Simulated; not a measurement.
The input, for the program:

```yaml
crystal:
  periodic: [false, false, false]
  atoms:
    - {symbol: N, position_ang: [0.000000, 0.000000, 0.000000]}
    - {symbol: H, position_ang: [0.000000, 0.000000, 2.236000]}
basis:
  gaussian: {orbitals: def2-mTZVP, point_charges: [{charge: 0.50, position_ang: [3.604, 0.349, -0.628]}]}
magnetization: {spin_polarized: false}
correlation: {method: ccsd_t, frozen_orbitals: {"N": 0}}
output: {forces: true}
```

```sh
$ dft run in.yaml --threads 1 --pin off --events-out ev --progress --plain --max-ram 2393MiB
```

Problem. One thing in this input was set wrong on purpose, beside settings that are merely unusual. What is the gravest fault, and what does the program do?

Solution. Wrong frozen-orbital counts. How the run ends: refused.
```
Error: "frozen_orbitals" has no count for H
```

Run time: the CCSD(T)/def2-mTZVP run behind this (2 atoms in its input) lasted 0.06 s of wall time on one thread of Arm Neoverse V1. The host was shared, so the time is rough. The program was a development build.
